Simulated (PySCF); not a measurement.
**Assignment exercise: C₄H₈O**

Numbering as in the mapped SMILES `[CH2:1]=[CH:2][O:3][CH2:4][CH3:5]`. Each H is labelled by its parent atom. Ha(C1) is cis to O3; Hb(C1) is trans to O3.

PySCF calculation with geometry from PBE0-D3(BJ)/def2-TZVP and shieldings: GIAO B97-2/pcSseg-2; one conformer, one averaged value for each set of equivalent atoms, no relativistic terms, gas phase.

Chemical shifts δ = σref − σ; 13C (σref 185.38) and 1H (σref 31.64) vs TMS, all at this level.

Task: Assign these signals to the numbered atoms. 13C{1H} NMR (computed): δ 161.6 (CH), 86.6 (CH2), 66.3 (CH2), 16.9 (CH3).

Result: 
| δ (ppm) | atoms | environment | reason |
| --- | --- | --- | --- |
| 161.6 | C2 | alkene carbon bearing oxygen | an sp2 carbon further deshielded by the attached heteroatom |
| 86.6 | C1 | β carbon of an enol-ether or enamine type C=C | the O or N lone pair pushes π density onto this β carbon and shields it |
| 66.3 | C4 | sp3 CH2 bonded to O | pulled downfield by the heteroatom |
| 16.9 | C5 | methyl carbon | aliphatic region, no heteroatom directly attached |

Task: Assign these signals to the numbered atoms. 1H NMR (400 MHz, computed): δ 6.92 (m, 1H), 4.09 (m, 1H), 4.06 (m, 1H), 3.64 (q, 2H), 1.30 (t, 3H).

Result: 
```tsv
δ (ppm)	atoms	environment	reason
6.92	H(C2)	hydrogen on an alkene carbon bearing oxygen	a vinylic proton, deshielded by the sp2 carbon and the C=C anisotropy
4.09	Ha(C1)	hydrogen on a β carbon of an enol-ether or enamine type C=C	lone-pair donation from O or N shields it, upfield of ordinary alkene protons
4.06	Hb(C1)	hydrogen on a β carbon of an enol-ether or enamine type C=C	–
3.64	H(C4)	hydrogen on an sp3 CH2 bonded to O	its carbon carries O, an electronegative neighbour
1.30	H(C5)	hydrogen on a methyl carbon	–
```

Ha(C1) and Hb(C1) lie closer than the usual error of such a calculation, so a measured spectrum could show them in the other order.

Shifts are as computed. Against solution values, carbons near 30 ppm lie about +3 ppm off and those near 130 ppm about +7 ppm. Of 1309 compounds with measured shifts, 239 miss one by over three times the rms of a fit or turn the order of signals round; such compounds aren't used in these exercises. Multiplicities follow the n + 1 count of equivalent neighbours, as no J values were calculated; m marks all less simple cases, F and P coupling included.

Run time: the B97-2/pcSseg-2 NMR shielding run behind this (13 atoms in its input) needed 75 s of wall time on 2 threads of Intel Xeon at 2.5 GHz, with a peak memory of 2 GiB. The host was shared with other jobs.
